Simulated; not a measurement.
## How the smallest direct gap on the k points sampled of GaS (P6₃/mmc, No. 194) moves with the method

No measured value is used here.

```json
[
 {"level (code)": "LDA", "value (eV)": "1.68", "cell (Å³/atom)": "20.63"},
 {"level (code)": "PBEsol", "value (eV)": "1.89", "cell (Å³/atom)": "22.08"},
 {"level (code)": "dielectric-dependent PBEsol hybrid", "value (eV)": "2.96", "cell (Å³/atom)": "22.10"},
 {"level (code)": "HSE06", "value (eV)": "3.12", "cell (Å³/atom)": "24.28"},
 {"level (code)": "PBE0", "value (eV)": "?", "cell (Å³/atom)": "22.10"}
]
```

What belongs in the gaps?


- PBE0, value (eV): 3.68

At these levels the smallest gap is indirect and lower: LDA 1.37, PBEsol 1.73, dielectric-dependent PBEsol hybrid 2.65, HSE06 2.91, PBE0 3.25 eV. Computed values are for a static lattice. Spin–orbit coupling is included only where a level's name says +SOC; with heavier elements it mostly lowers gaps and can invert bands.  The dielectric-dependent PBEsol hybrid took an exact-exchange fraction of 0.161 (1/ε∞ as computed). LDA: LDA has no dispersion term either, though it tends to give short spacings of layers, chains or molecules. PBEsol, dielectric-dependent PBEsol hybrid, HSE06, PBE0: the cell comes from a level without a dispersion term, which matters for the spacing of layers, chains or molecules. Values are at the level's own relaxed cell; dielectric-dependent PBEsol hybrid at the PBEsol cell; PBE0 at the PBEsol cell. Cutoffs and k meshes differ between the levels. The program's density-functional and Hartree–Fock values are scalar-relativistic unless marked +SOC, with PAW data made under PBE.
